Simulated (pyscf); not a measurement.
Optimised with ωB97X-D3(BJ)/def2-SVP in PySCF.

Problem. PBE/def2-TZVP puts the barrier of HO–Sn(OH)(OH)–OH + HCl -> HO–Sn(OH)(OH)–Cl + H₂O (four-centre exchange; singlet surface; O–Sn, Cl–H broken, Cl–Sn, H–O formed) at -0.24 eV and the reaction energy at -0.60 eV, from the separated reactants. What do r²SCAN/def2-TZVP, B3LYP-D3(BJ)/def2-TZVP, ωB97M-D3(BJ)/def2-TZVP give on the same structures?

Solution. r²SCAN: ΔE‡ = -0.28 eV, ΔE = -0.61 eV; B3LYP-D3(BJ): ΔE‡ = -0.17 eV, ΔE = -0.62 eV; ωB97M-D3(BJ): ΔE‡ = -0.11 eV, ΔE = -0.60 eV. PBE's barrier lies among them. Its reaction energy matches one of them and lies within 0.03 eV of the others. On the reactant side the descent ends in a complex, 0.34 eV under the separated species and 0.13 eV under the saddle at ωB97X-D3(BJ)/def2-TZVP. On the product side the descent ends in an adduct with a O–Sn contact (not fully relaxed), 0.70 eV under the separated species and 1.19 eV under the saddle at ωB97X-D3(BJ)/def2-TZVP. At PBE, r²SCAN, B3LYP-D3(BJ), ωB97M-D3(BJ) the saddle lies under the separated reactants, which points to a path from their complex (located at ωB97X-D3(BJ) alone). What is counted as broken (O–Sn) persists as a longer contact in the product adduct; parting that adduct is a step of its own. At ωB97X-D3(BJ) the barrier from the zero used here is -0.21 eV. This is the saddle that the search found; another between the same sides may lie lower. Elements past Kr carry the def2 core potentials, without spin-orbit coupling.
